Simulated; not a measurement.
Input file for the program: R-B3LYP/def2-TZVPPD on Si2H6 (SMILES [SiH3][SiH3]) with ghost functions, monomers drawn apart or pushed together. Files ending in .json are basis or fitting sets from the Basis Set Exchange.

Input:
```yaml
crystal:
  periodic: [false, false, false]
  atoms:
    - {symbol: Si, position_ang: [0.51593012, -1.28076059, 4.93512002]}
    - {symbol: Si, position_ang: [0.63296458, 1.05354196, 5.09122425]}
    - {symbol: H, position_ang: [0.80422978, -1.91098018, 6.25251288]}
    - {symbol: H, position_ang: [1.51135027, -1.80795279, 3.97140952]}
    - {symbol: H, position_ang: [-0.83749732, -1.72541482, 4.52457532]}
    - {symbol: H, position_ang: [0.96683656, 1.47757214, 6.47834610]}
    - {symbol: H, position_ang: [-0.66433907, 1.68156553, 4.74278764]}
    - {symbol: H, position_ang: [1.68569219, 1.60048852, 4.20167359]}
basis:
  gaussian:
    orbitals: def2-TZVPPD.json
    ghost_atoms:
      - {symbol: N, position_ang: [-0.41246894, 0.18904168, 0.96084620]}
      - {symbol: H, position_ang: [-0.35981099, -0.69423092, 0.46676276]}
      - {symbol: H, position_ang: [-1.36152978, 0.53396089, 0.87454400]}
      - {symbol: H, position_ang: [0.19811306, 0.84359086, 0.48555377]}
hamiltonian:
  xc: {name: B3LYP}
scf: {lower_state_search: off}
```

Output:

```
WARN dft: RAYON_NUM_THREADS=1 ignored (pool sized by the plan → 1); use --threads N
Functional definition: B3LYP
these checks for a lower state are left out or cut short: stability, starts, cluster_reference, orbital_swaps, neighbouring_geometries, increment
integrals: 0.23 GiB planned
1317 factors; their error is unknown
mean field: 1.70 GiB planned
mean field evaluation 1: about -15853.7898 eV, gradient 1.4e1 eV
mean field evaluation 2: about -15854.3708 eV, gradient 6.3e0 eV
mean field evaluation 4: about -15854.4884 eV, gradient 3.1e-1 eV
mean field evaluation 8: about -15854.5046 eV, gradient 3.7e-1 eV
mean field evaluation 16: about -15854.5048 eV, gradient 1.9e-6 eV
mean field -15854.50475970 eV, -582.6423033496 hartree, gradient 1.9e-6 eV, S^2 0.000000; 0 other end points of the search recorded, 0 dependent functions left out
reference -15854.50504056 eV, -582.6423136710 hartree; 17, 17 occupied and 269, 269 virtual orbitals, 1317 factors
Total energy: -15854.50504056 eV, -582.6423136710 hartree
Checks for a lower state left out: stability, starts, cluster_reference, orbital_swaps, neighbouring_geometries, increment
```

The run converged.

Cost: about 5 core-seconds (a rough figure).
